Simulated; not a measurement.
The input, for the program:

```yaml
crystal:
  periodic: [false, false, false]
  atoms:
    - {symbol: C, position_ang: [0.002337, -0.001845, 0.786621]}
    - {symbol: B, position_ang: [0.001504, -0.017987, -0.632332]}
    - {symbol: N, position_ang: [0.049468, 0.041323, -1.988645]}
    - {symbol: H, position_ang: [-0.053309, -0.021491, 1.834357]}
basis:
  gaussian: {orbitals: cc-pVDZ}
magnetization: {spin_polarized: false, initial_magnetization: 1}
correlation: {method: sc_nevpt2, electrons: outside_noble_gas, active_space: {window: {electrons: 9, orbitals: 9}}}
```

```sh
$ dft run in.yaml --threads 1 --pin off --events-out ev --progress --plain --max-ram 2393MiB
```

Log:

```
446 factors; integrals over basis functions are off by at most 1.3e-3 eV
mean field evaluation 1: about -3187.0549 eV, gradient 4.2e1 eV
mean field evaluation 2: about -3187.0569 eV, gradient 4.2e1 eV
mean field evaluation 4: about -3193.1019 eV, gradient 6.8e0 eV
mean field evaluation 8: about -3193.4372 eV, gradient 1.4e0 eV
mean field evaluation 16: about -3194.0798 eV, gradient 1.2e-3 eV
mean field evaluation 32: about -3194.0797 eV, gradient 9.5e-3 eV
mean field evaluation 64: about -3192.8549 eV, gradient 1.6e0 eV
mean field evaluation 96: about -3193.4913 eV, gradient 4.7e0 eV
mean field evaluation 128: about -3193.4546 eV, gradient 3.1e0 eV
mean field evaluation 160: about -3194.2811 eV, gradient 1.1e0 eV
mean field evaluation 192: about -3194.2979 eV, gradient 2.1e-2 eV
mean field evaluation 224: about -3194.0798 eV, gradient 4.4e-2 eV
mean field evaluation 256: about -3193.8436 eV, gradient 5.9e0 eV
mean field evaluation 288: about -3194.2978 eV, gradient 5.1e-2 eV
mean field evaluation 320: about -3193.3679 eV, gradient 2.5e-3 eV
mean field evaluation 352: about -3193.3680 eV, gradient 5.5e-6 eV
mean field -3194.29795934 eV, -117.3882848330 hartree, gradient 3.0e-6 eV, S^2 0.750000; 18 other end points of the search recorded, 0 dependent functions left out
reference -3194.29795934 eV, -117.3882848330 hartree; 10, 9 occupied and 37, 38 virtual orbitals, 446 factors
state -3198.53315872 eV, -117.5439255391 hartree
state -3198.53315872 eV, -117.5439255391 hartree; corrected -3204.12949071 eV, -117.7495869466 hartree
state -3198.43911071 eV, -117.5404693388 hartree
state -3198.43911071 eV, -117.5404693388 hartree; corrected -3204.13104576 eV, -117.7496440938 hartree
state -3198.43911071 eV, -117.5404693388 hartree; corrected -3204.13104576 eV, -117.7496440938 hartree
WARN: the results are in doubt because another end's mean lies 0.094 eV lower, and its corrected mean 0.002 eV higher
Total energy: -3204.13104576 eV, -117.7496440938 hartree
In doubt: another end's mean lies 0.094 eV lower, and its corrected mean 0.002 eV higher
```

Ran on 1 thread of Arm Neoverse V1, shared host: 25 s wall, 0.21 GiB peak host memory.
